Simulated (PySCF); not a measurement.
Species: oxalyl fluoride, C2F2O2.
Atom-mapped SMILES: `[O:1]=[C:2]([F:3])[C:4](=[O:5])[F:6]`

Theory: PySCF, TDDFT CAM-B3LYP/def2-SVPD, vertical, gas phase, core orbitals frozen in the response. Geometry: PBE0-D3(BJ)/def2-SVP, one conformer, isolated molecule. Torsions of this conformer, `[O:1]=[C:2]([F:3])[C:4](=[O:5])[F:6]`: O1–C2–C4–O5 180°.

Computed states:

```json
{"state": "S1", "E (eV)": "4.46", "f": "0.0002"}
{"state": "S2", "E (eV)": "5.89", "f": "0.0000"}
{"state": "S3", "E (eV)": "7.50", "f": "0.0005"}
{"state": "S4", "E (eV)": "8.13", "f": "0.228"}
{"state": "S5", "E (eV)": "8.27", "f": "0.0000"}
{"state": "S6", "E (eV)": "8.77", "f": "0.0000"}
```

Each state is given a Gaussian of 0.25 eV full width at half maximum, with ε(max) = 2.175×10⁸ f / Δν̃ (Δν̃ the width in cm⁻¹). The width is an assumption, not a result. The curve ends short of the highest state used, and states not computed would add to its high-energy end.

(1) What does the envelope look like, and where are its maxima?

(2) On this curve, what absorbance would a 10⁻³ mol/L sample give at 280 nm over a 1 cm path?

(3) Coming from long wavelengths, where does ε first pass 100 L mol⁻¹ cm⁻¹?

Answers

(1) 
| λ (nm) | ε (L mol⁻¹ cm⁻¹) |
| --- | --- |
| 151.8 | 23343 |
| 154.6 | 13907 |
| 157.3 | 1502 |
| 160.1 | 34 |
| 162.8 | 28 |
| 165.6 | 49 |
| 168.4 | 21 |
| 171.1 | 3 |
| 173.9 | 0 |
| 176.6 | 0 |
| 179.4 | 0 |
| 182.2 | 0 |
| 184.9 | 0 |
| 187.7 | 0 |
| 190.5 | 0 |
| 193.2 | 0 |
| 196.0 | 0 |
| 198.7 | 0 |
| 201.5 | 0 |
| 204.3 | 0 |
| 207.0 | 0 |
| 209.8 | 0 |
| 212.5 | 0 |
| 215.3 | 0 |
| 218.1 | 0 |
| 220.8 | 0 |
| 223.6 | 0 |
| 226.3 | 0 |
| 229.1 | 0 |
| 231.9 | 0 |
| 234.6 | 0 |
| 237.4 | 0 |
| 240.2 | 0 |
| 242.9 | 0 |
| 245.7 | 0 |
| 248.4 | 0 |
| 251.2 | 0 |
| 254.0 | 0 |
| 256.7 | 0 |
| 259.5 | 0 |
| 262.2 | 1 |
| 265.0 | 3 |
| 267.8 | 6 |
| 270.5 | 12 |
| 273.3 | 18 |
| 276.0 | 23 |
| 278.8 | 24 |
| 281.6 | 21 |
| 284.3 | 16 |
| 287.1 | 10 |
| 289.8 | 6 |
| 292.6 | 3 |
| 295.4 | 1 |
| 298.1 | 0 |
| 300.9 | 0 |
| 303.7 | 0 |

Maxima: 278 nm (4.46 eV), ε about 24, made up of S1 (100%); 165 nm (7.50 eV), ε about 50, made up of S3 (100%); 152 nm (8.13 eV), ε about 25000, made up of S4 (100%) (ε in L mol⁻¹ cm⁻¹; maxima over ε = 5, shares over 10%).

(2) 280 nm is 4.428 eV, where ε is about 23 L mol⁻¹ cm⁻¹, so A = ε c l ≈ 0.023 (Beer–Lambert, with the gas-phase spectrum and the assumed width).

(3) At about 159 nm (7.78 eV), 3.32 eV above S1.

Timing: the TDDFT CAM-B3LYP/def2-SVPD run behind this (6 atoms in its input) needed 13 s on one thread (processor not recorded).
